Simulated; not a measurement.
## B20 (FeSi-type) RuSi

Level of theory: PBE (plane waves, PAW).

Numerical settings: plane-wave cutoff 520 eV, 8×8×8 k mesh, no spin polarisation, scalar-relativistic PAW data made under PBE.

Cell (measured lattice):

```
RuSi
1.0
    4.70590     0.00000     0.00000
    0.00000     4.70590     0.00000
    0.00000     0.00000     4.70590
Si Ru
4 4
Direct
  0.16173   0.33827   0.66173
  0.66173   0.16173   0.33827
  0.83827   0.83827   0.83827
  0.33827   0.66173   0.16173
  0.86911   0.63089   0.36911
  0.36911   0.86911   0.63089
  0.13089   0.13089   0.13089
  0.63089   0.36911   0.86911
```

```yaml
elastic constant C11: 326 GPa
elastic constant C12: 180 GPa
elastic constant C44: 141 GPa
Voigt–Reuss–Hill bulk modulus: 229 GPa
polycrystal shear modulus (Hill average): 108 GPa
young_modulus: 281 GPa
poisson_ratio: 0.295
```

Note: the cell isn't this level's own, so it is under some stress, which shifts stiffness and frequencies.

Elastic constants are with the ions relaxed.

The computed numbers hold no vibrational or temperature effects.
